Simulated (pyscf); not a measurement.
Cl–GeH₂–GeH₃ → Cl–GeH=GeH₂ + hydrogen (H₂), an elimination (singlet surface; Ge–H, Ge–H broken, H–H formed). Structures and frequencies: ωB97X-D3(BJ)/def2-SVP in PySCF. Energies in kcal/mol from the reactant's lowest minimum found.

AM1 to PM7: differences of heats of formation from MOPAC, which are fitted to 298 K values and so differ in kind from electronic energies by zero-point and thermal terms. 

Question: In single points PM3 puts the saddle at 44.5 kcal/mol and the reaction energy at +23.8 kcal/mol. Should these be trusted to within a few kcal/mol? Compare with ωB97M-D3(BJ)/def2-TZVP.

Answer: ωB97M-D3(BJ)/def2-TZVP gives ΔE‡ = 66.5 kcal/mol and ΔE = +44.2 kcal/mol. PM3 lies 22.0 kcal/mol under it in the barrier and 20.4 kcal/mol under it in the reaction energy, so on this step it does not hold to within 3.0 kcal/mol. ωB97M-D3(BJ)/def2-TZVP has limits of its own. The same reactants have a lower exit, to Cl–GeH₃ + GeH₂ [singlet] (barrier +45.2 kcal/mol at ωB97M-D3(BJ)/def2-TZVP, against +66.5 kcal/mol here). Cl–GeH=GeH₂ may be a fragile minimum: a first optimisation, from another start, lost the drawn bonds. Cl–GeH=GeH₂ lies 14.6 kcal/mol over its isomer Cl–Ge:–GeH₃ [singlet] (electronic energy, ωB97M-D3(BJ)/def2-TZVP). This is the saddle that the search found; another between the same sides may lie lower. In the def2 sets elements up to Kr have no core potential.
